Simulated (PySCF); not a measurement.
**How the method moves the HOMO and LUMO of `C#CCNCC`**

Compound: C₅H₉N.
Cartesian coordinates in Å at the PBE0-D3(BJ)/def2-SVP level; atoms count from 1:
```
atom  x, y, z in Å
C1     3.417    0.640   -0.796
C2     2.398    0.067   -0.480
C3     1.171   -0.606   -0.067
N4     0.008    0.241   -0.201
C5    -1.210   -0.370    0.278
C6    -2.388    0.573    0.140
H7     4.320    1.143   -1.086
H8     1.320   -0.996    0.967
H9     1.029   -1.502   -0.699
H10    0.172    1.126    0.275
H11   -1.392   -1.280   -0.321
H12   -1.131   -0.720    1.334
H13   -2.246    1.477    0.754
H14   -2.505    0.893   -0.906
H15   -3.321    0.093    0.468
```

Basis pcSseg-1 throughout (PySCF), one geometry. The structure is a single PBE0-D3(BJ)/def2-SVP conformer in the gas phase; no vibrational or solvent corrections.

Question: How do the orbital energies, the gap and the dipole change with the method?

Answer: 
```
   method                    kind  HOMO (eV)  LUMO (eV)  gap (eV)  μ (D)  SCF cycles
     BLYP                     GGA      -5.03       0.01      5.04   1.12          14
     OPBE                     GGA      -5.13       0.05      5.18   1.20          14
      PBE                     GGA      -5.14      -0.12      5.02   1.16          15
    B97-D                     GGA      -5.17       0.00      5.17   1.16          15
      LDA                     LDA      -5.22      -0.37      4.85   1.21          15
     BP86                     GGA      -5.25      -0.20      5.05   1.18          15
      KT2                     GGA      -5.31      -0.17      5.14   1.14          16
      KT3                     GGA      -5.33      -0.09      5.24   1.12          15
    B97-2           global hybrid      -6.34       0.87      7.22   1.21          14
    B3LYP           global hybrid      -6.36       0.65      7.01   1.18          14
     PBE0           global hybrid      -6.59       0.90      7.50   1.23          14
 mPW1PW91           global hybrid      -6.63       0.90      7.54   1.23          14
BHandHLYP           global hybrid      -7.98       1.88      9.86   1.24          13
CAM-B3LYP  range-separated hybrid      -8.00       1.97      9.97   1.22          13
  wB97X-D  range-separated hybrid      -8.51       2.72     11.23   1.25          14
  LC-wPBE  range-separated hybrid      -9.36       3.25     12.61   1.28          13
       HF            Hartree–Fock     -10.10       4.21     14.31   1.31          12
```

The HOMO spans 5.07 eV, from BLYP down to HF, and the gap runs from 4.85 eV (LDA) to 14.31 eV (HF). Over the methods BLYP (0 %), OPBE (0 %), PBE (0 %), B97-D (0 %), LDA (0 %), BP86 (0 %), KT2 (0 %), KT3 (0 %), B97-2 (21 %), B3LYP (20 %), PBE0 (25 %), mPW1PW91 (25 %), BHandHLYP (50 %), HF (100 %), a straight line through the gap against the share of exact exchange rises by 0.93 eV for each 10 % (correlation coefficient 0.999). The dipole ranges from 1.12 D (KT3) to 1.31 D (HF). This basis has no diffuse functions.

Cost: 17 timed runs behind this (inputs of 15 atoms) took 8.6 to 39 s of wall time each (median 24 s), on one thread (processor not recorded). Of these: HF/pcSseg-1 NMR shielding, 8.6 s; mPW1PW91/pcSseg-1 NMR shielding, 12 s; KT2/pcSseg-1 NMR shielding, 21 s; CAM-B3LYP/pcSseg-1 NMR shielding, 27 s; wB97X-D/pcSseg-1 NMR shielding, 32 s; LC-wPBE/pcSseg-1 NMR shielding, 39 s. Each time covers all that its run computed.
